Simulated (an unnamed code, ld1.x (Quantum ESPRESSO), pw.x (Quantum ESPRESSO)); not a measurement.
Ra: one change to the ultrasoft potential, in the atom and in the fcc crystal

```
Element                 : radium
Generator               : ld1.x (Quantum ESPRESSO) 7.5
Type                    : ultrasoft
Functional              : PBE
Relativity              : scalar-relativistic
Frozen core             : [Xe] 4f14 5d10
Valence charge          : 10
Reference configuration : 6s2 6p6 6d0 7s2 7p0
Partial waves           : 6s (bound): rcut 2.75, rcutus 3.10 bohr; 7s (bound): rcut 2.75, rcutus 3.10 bohr; 6p (bound): rcut 2.70, rcutus 3.10 bohr; 7p (bound, empty): rcut 2.70, rcutus 3.10 bohr; 6d (bound, empty): rcut 4.05, rcutus 4.30 bohr; 6d channel at 0.65 Ry: rcut 4.05, rcutus 4.30 bohr
Local potential         : all-electron potential smoothed inside 4.05 bohr (lloc = -1)
Core correction         : none
Augmentation charge     : PSQ, inside the norm-conserving radii
```

Change: local potential all-electron potential smoothed inside 3.25 bohr (lloc = -2).

Cutoffs, loose and tight: the cutoffs (Ry, on a coarse ladder) from which the occupation-weighted sum of valence levels, in a spherical-Bessel basis at the reference potential, stays within 10 and 1 mRy of its value at 400 Ry. They do not see the model core or the augmentation charge, which bear on the density cutoff. Test errors are all-electron minus pseudo excitation energies from the reference, over the configurations 6s2 6p6 6d0 7s1 7p0; 6s2 6p6 6d0 7s0 7p0; 6s2 6p6 6d0 7s1.5 7p0; 6s2 6p6 6d0 7s0 7p1; 6s2 6p5 6d0 7s2 7p0; 6s2 6p6 6d1 7s0 7p0; 6s1 6p6 6d0 7s2 7p0; variants that change the core or the reference have their own tests.

Crystal test: fcc Ra in pw.x 7.5, no spin, 9³ k-points, Fermi–Dirac smearing 0.01 Ry, cutoffs set for each file from its atomic test. The reference is all-electron LAPW (unnamed code) with the same functional, mesh and smearing; V0 and B0 come from Birch–Murnaghan fits to the pressures at five volumes. Errors are pseudo minus all-electron; Δ is the rms difference of the E(V) curves that follow from these fits, minima aligned, over ±6 % about the mean V0. Mesh and smearing are coarse, so the numbers serve the comparison and aren't converged zero-temperature values; the lattice is a test structure that the element need not adopt.

The all-electron pressure does not pass through zero within these volumes, so pressures are compared.

Question: Does the change bring the crystal closer to the all-electron result?

Answer: The mean pressure error goes from +0.38 to +0.13 GPa, so the change moves the solid closer to the all-electron pressures.

| quantity | base | changed |
| --- | --- | --- |
| outcome (atom) | generated | generated |
| cutoff, loose (atom) | 10 Ry | 10 Ry |
| cutoff, tight (atom) | 15 Ry | 15 Ry |
| bound ghosts (atom) | none | none |
| largest test error (meV) (atom) | test run stopped at test 1 of 7 (negative rho) | test run stopped at test 2 of 7 (negative rho) |
| cutoffs in pw.x (Ry) | 40/320 | 40/320 |
| mean pressure error (GPa) | +0.38 | +0.13 |

Base: This is a poor potential for the solid. Atomic configuration tests: test run stopped at test 1 of 7 (negative rho). Changed file: This is a poor potential for the solid. Atomic configuration tests: test run stopped at test 2 of 7 (negative rho). The atomic cutoffs weigh occupied waves only.

Cost: of two of the runs behind this, the shorter took 1.3 s of wall time and the longer 1.5 s, on one thread of Arm Neoverse V1. The machines were shared with other jobs, which can slow a run.
